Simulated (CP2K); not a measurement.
**C2H7Al (SMILES [CH3][AlH][CH3]): PM3**

What is the vertical electron affinity of C2H7Al at PM3? 

The results are computed with CP2K 2026.2.

2 further runs of the same task are left out: 2 set aside as unsound or not needed.

## 1. The structure to begin with

The species is C2H7Al (10 atoms), meant as a singlet with charge 0. As SMILES, `[CH3][AlH][CH3]`. The coordinates come from a PBE0-D4/def2-TZVP relaxation.

Bond lengths: C1–Al2 1.954 Å, Al2–C3 1.954 Å, C1–H4 1.095 Å, C1–H5 1.092 Å, C1–H6 1.096 Å, Al2–H7 1.595 Å, C3–H8 1.093 Å, C3–H9 1.095 Å, C3–H10 1.096 Å. Some angles: C1–Al2–C3 121.2°, C1–Al2–H7 120.2°, C3–Al2–H7 118.5°, Al2–C1–H4 111.1°, Al2–C1–H5 113.4°, Al2–C1–H6 110.4°, Al2–C3–H8 113.4°, Al2–C3–H9 111.0°, Al2–C3–H10 110.5°, H4–C1–H5 108.0°.

## 2. A single-point energy at PM3

Contents of molecule.inp:

```
&global
    project molecule
    run_type ENERGY
    print_level MEDIUM
&end

&force_eval
    method Quickstep
    &dft
        # Quickstep
        &qs
            method PM3
            eps_default 1.0E-10
            &se
                &coulomb
                    cutoff [angstrom] 50
                    rc_range [angstrom] 0
                &end
                &exchange
                    cutoff [angstrom] 50
                    rc_range [angstrom] 0
                &end
            &end
        &end
        &poisson
            periodic NONE
            poisson_solver ANALYTIC
        &end
        # SCF settings
        &scf
            scf_guess ATOMIC
            eps_scf 1.0E-07
            max_scf 100
            added_mos 8
            &diagonalization
                algorithm STANDARD
            &end
            &mixing
                method DIRECT_P_MIXING
                alpha 0.4
            &end
        &end
        # extra output
        &print
            &moments
                periodic F
                reference COM
                max_moment 1
            &end
            &mo ON
                energies T
                occupation_numbers T
                ndigits 6
                &each
                    qs_scf 0
                &end
                add_last NUMERIC
            &end
            &hirshfeld OFF
            &end
        &end
    &end
    &subsys
        # box in angstrom
        &cell
            abc 11.8 11.7 11.6
            periodic NONE
        &end
        &coord
            UNIT bohr
            C     -2.3037651     1.7453510    -1.4802225
            Al     0.9388159     0.0411960    -1.0136491
            C      1.7081234    -1.7933501     2.0970291
            H     -3.8814975     0.4406841    -1.1738979
            H     -2.5265638     2.5860902    -3.3519962
            H     -2.5327999     3.2573209    -0.0823921
            H      3.0343332     0.1489104    -3.1770076
            H      0.1303911    -1.8519316     3.4279632
            H      2.2712618    -3.7433585     1.6899821
            H      3.3189260    -0.9276666     3.0698601
        &end
        &topology
            &center_coordinates
            &end
        &end
    &end
&end
```

Command:

```sh
$ OMP_NUM_THREADS=1 cp2k.psmp -i molecule.inp -o molecule.out
```

The log of the run:

```text
CP2K| version string:                                       CP2K version 2026.2
[...]
 GLOBAL| Method name                                                        CP2K
[...]
 GLOBAL| Run type                                                         ENERGY
[...]
                             - Atoms:                                         10
[...]
                             - Spherical basis functions:                     19
[...]
 Number of electrons:                                                         18
[...]
     1 P_Mix/Diag. 0.40E+00    0.0     0.84024591        -9.6348301084 -9.63E+00
[...]
    19 DIIS/Diag.  0.40E-07    0.0     0.00000010       -14.4708779759 -4.97E-14
  *** SCF run converged in    19 steps ***
  Core-core repulsion energy [eV]:                            755.69667884553678
  Core Hamiltonian energy [eV]:                              -567.22430707693252
  Two-electron integral energy [eV]:                        -1164.48997422662023
  Electronic energy [eV]:                                   -1149.46929419024264
  Total energy [eV]:                                         -393.77261534470586
  Atomic reference energy [eV]:                               394.92133340606716
  Heat of formation [kcal/mol]:                                26.49006989819111
[...]
 SE_DIPOLE| Moment [Debye]          0.25184018       0.02245967      -0.34435509
 SE_DIPOLE| Derivative [a.u.]       0.00000000       0.00000000       0.00000000
 ENERGY| Total FORCE_EVAL ( QS ) energy [hartree]            -14.470877975940592
[...]
```

It took 0.22 s on 1 thread of Arm Neoverse V2, shared host.

## 3. The doublet anion, same level

Contents of job.inp:

```
&GLOBAL
 PROJECT_NAME job
 RUN_TYPE ENERGY
 PRINT_LEVEL MEDIUM
&END GLOBAL
&FORCE_EVAL
 METHOD QS
 &DFT
  CHARGE -1
  MULTIPLICITY 2
  UKS T
  ! Quickstep
  &QS
   METHOD PM3
   EPS_DEFAULT 1.0E-10
   &SE
    &COULOMB
     CUTOFF [angstrom] 50
     RC_RANGE [angstrom] 0
    &END COULOMB
    &EXCHANGE
     CUTOFF [angstrom] 50
     RC_RANGE [angstrom] 0
    &END EXCHANGE
   &END SE
  &END QS
  ! no periodic images
  &POISSON
   PERIODIC NONE
   POISSON_SOLVER ANALYTIC
  &END POISSON
  ! self-consistent field
  &SCF
   SCF_GUESS ATOMIC
   EPS_SCF 1.0E-07
   MAX_SCF 100
   ADDED_MOS 8
   &DIAGONALIZATION
    ALGORITHM STANDARD
   &END DIAGONALIZATION
   &MIXING
    METHOD DIRECT_P_MIXING
    ALPHA 0.4
   &END MIXING
  &END SCF
  &PRINT
   &MOMENTS
    PERIODIC F
    REFERENCE COM
    MAX_MOMENT 1
   &END MOMENTS
   &MO ON
    ENERGIES T
    OCCUPATION_NUMBERS T
    NDIGITS 6
    &EACH
     QS_SCF 0
    &END EACH
    ADD_LAST NUMERIC
   &END MO
   &HIRSHFELD OFF
   &END HIRSHFELD
  &END PRINT
 &END DFT
 ! atoms, cell and kinds
 &SUBSYS
  &CELL
   ABC 11.8 11.7 11.6
   PERIODIC NONE
  &END CELL
  &COORD
   UNIT bohr
   C     -2.3037651     1.7453510    -1.4802225
   Al     0.9388159     0.0411960    -1.0136491
   C      1.7081234    -1.7933501     2.0970291
   H     -3.8814975     0.4406841    -1.1738979
   H     -2.5265638     2.5860902    -3.3519962
   H     -2.5327999     3.2573209    -0.0823921
   H      3.0343332     0.1489104    -3.1770076
   H      0.1303911    -1.8519316     3.4279632
   H      2.2712618    -3.7433585     1.6899821
   H      3.3189260    -0.9276666     3.0698601
  &END COORD
  &TOPOLOGY
   &CENTER_COORDINATES
   &END CENTER_COORDINATES
  &END TOPOLOGY
 &END SUBSYS
&END FORCE_EVAL
```

Command:

```sh
$ OMP_NUM_THREADS=1 cp2k.psmp -i job.inp > job.out 2>&1
```

The log of the run:

```text
CP2K| version string:                                       CP2K version 2026.2
[...]
 GLOBAL| Method name                                                        CP2K
[...]
 GLOBAL| Run type                                                         ENERGY
[...]
                             - Atoms:                                         10
[...]
                             - Spherical basis functions:                     19
[...]
 Number of electrons:                                                         10
[...]
     1 P_Mix/Diag. 0.40E+00    0.0     0.42854227        -9.7624864931 -9.76E+00
[...]
    36 DIIS/Diag.  0.87E-07    0.0     0.00000010       -14.5679562447 -1.39E-13
  *** SCF run converged in    36 steps ***
  Core-core repulsion energy [eV]:                            755.69667884553678
  Core Hamiltonian energy [eV]:                              -584.56336805672959
  Two-electron integral energy [eV]:                        -1135.09512033766759
  Electronic energy [eV]:                                   -1152.11092822556338
  Total energy [eV]:                                         -396.41424938002666
  Atomic reference energy [eV]:                               394.92133340606716
  Heat of formation [kcal/mol]:                               -34.42746295418150
[...]
 SE_DIPOLE| Moment [Debye]          1.33064176       0.06999918      -1.45091494
 SE_DIPOLE| Derivative [a.u.]       0.00000000       0.00000000       0.00000000
 ENERGY| Total FORCE_EVAL ( QS ) energy [hartree]            -14.567956244699214
[...]
```

Run time: 0.26 s. Hardware: 1 thread of Arm Neoverse V2, shared host.

## 4. Summary of results

At PM3:

```
                                         quantity           value
                     singlet C2H7Al: total energy    -14.47088 Eh
                    singlet C2H7Al: dipole moment          0.43 D
                      singlet C2H7Al: HOMO energy       -10.43 eV
                      singlet C2H7Al: LUMO energy        -1.71 eV
                    singlet C2H7Al: HOMO–LUMO gap         8.72 eV
                singlet C2H7Al: heat of formation   26.5 kcal/mol
                      doublet anion: total energy    -14.56796 Eh
doublet anion: HOMO energy (highest over α and β)        -3.15 eV
 doublet anion: LUMO energy (lowest over α and β)         3.81 eV
                 doublet anion: heat of formation  -34.4 kcal/mol
vertical electron affinity (to the doublet anion)        2.642 eV
```

At fixed nuclei the extra electron is bound by 2.64 eV (61 kcal/mol). A minimal valence basis can't be trusted even for the sign of an electron affinity.
